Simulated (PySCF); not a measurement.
## Indirect couplings

Geometry:
| atom | x (Å) | y (Å) | z (Å) |
| --- | --- | --- | --- |
| C1 | -0.935 | -0.572 | -0.591 |
| C2 | -0.992 | 0.675 | 0.334 |
| C3 | 0.520 | 0.826 | 0.197 |
| C4 | 1.205 | -0.425 | 0.647 |
| C5 | 0.575 | -0.397 | -0.709 |
| H6 | -1.277 | -1.530 | -0.165 |
| H7 | -1.463 | -0.407 | -1.541 |
| H8 | -1.551 | 1.504 | -0.122 |
| H9 | -1.369 | 0.523 | 1.359 |
| H10 | 1.058 | 1.773 | 0.102 |
| H11 | 0.768 | -1.036 | 1.447 |
| H12 | 2.297 | -0.384 | 0.659 |
| H13 | 1.163 | -0.549 | -1.618 |

Method: B3LYP/pcJ-1 (without the spin–dipole term)//PBE0-D3(BJ)/def2-SVP, PySCF 2.14.0 with density-fitted response routines; isolated molecule, single conformer, non-relativistic. Couplings are averaged over pairs made equivalent by symmetry, fast rotation or ring inversion, so a value needn't be that of the named pair in this geometry, while other rotamers aren't included; one pair stands for each set, and the list holds a selection of those of at least 1.5 Hz over up to four bonds.

Isotopes: 13C, 1H.

```json
{"pair": "C1, C2", "bonds": "1", "J (Hz)": "?"}
{"pair": "C1, C5", "bonds": "1", "J (Hz)": "38.2"}
{"pair": "C1, H6", "bonds": "1", "J (Hz)": "141.2"}
{"pair": "C1, H7", "bonds": "1", "J (Hz)": "?"}
{"pair": "C3, C4", "bonds": "1", "J (Hz)": "18.3"}
{"pair": "C3, C5", "bonds": "1", "J (Hz)": "?"}
{"pair": "C3, H10", "bonds": "1", "J (Hz)": "183.5"}
{"pair": "C4, H11", "bonds": "1", "J (Hz)": "171.3"}
{"pair": "C4, H12", "bonds": "1", "J (Hz)": "161.4"}
{"pair": "C1, C3", "bonds": "2", "J (Hz)": "?"}
{"pair": "C1, H8", "bonds": "2", "J (Hz)": "-3.9"}
{"pair": "C1, H9", "bonds": "2", "J (Hz)": "-2.3"}
{"pair": "C1, H13", "bonds": "2", "J (Hz)": "2.9"}
{"pair": "C3, H8", "bonds": "2", "J (Hz)": "-4.7"}
{"pair": "C3, H11", "bonds": "2", "J (Hz)": "-2.3"}
{"pair": "C3, H13", "bonds": "2", "J (Hz)": "-2.6"}
{"pair": "H6, H7", "bonds": "2", "J (Hz)": "-12.1"}
{"pair": "H11, H12", "bonds": "2", "J (Hz)": "?"}
{"pair": "C1, H11", "bonds": "3", "J (Hz)": "?"}
{"pair": "C4, H6", "bonds": "3", "J (Hz)": "4.5"}
{"pair": "C4, H7", "bonds": "3", "J (Hz)": "7.5"}
{"pair": "H7, H8", "bonds": "3", "J (Hz)": "12.4"}
{"pair": "H7, H13", "bonds": "3", "J (Hz)": "5.1"}
{"pair": "H10, H12", "bonds": "3", "J (Hz)": "6.6"}
{"pair": "H10, H13", "bonds": "3", "J (Hz)": "?"}
{"pair": "H6, H10", "bonds": "4", "J (Hz)": "?"}
```

Question: Estimate the withheld couplings, with signs.

Answer: 
- 1J(C1,C2) = 29.9 Hz (bond length 1.553 Å)
- 1J(C1,H7) = 141.8 Hz (bond length 1.099 Å, sp3 carbon)
- 1J(C3,C5) = 6.2 Hz (bond length 1.522 Å)
- 2J(C1,C3) = -6.8 Hz (angle at C2 89°)
- 2J(H11,H12) = -4.9 Hz (angle at C4 114°)
- 3J(C1,H11) = 6.9 Hz (dihedral angle 32°)
- 3J(H10,H13) = 4.9 Hz (dihedral angle 0°)
- 4J(H6,H10) = 1.8 Hz

Cost: the B3LYP/pcJ-1 indirect spin-spin coupling run behind this (13 atoms in its input) took 24 s (wall time) on one thread (processor not recorded).
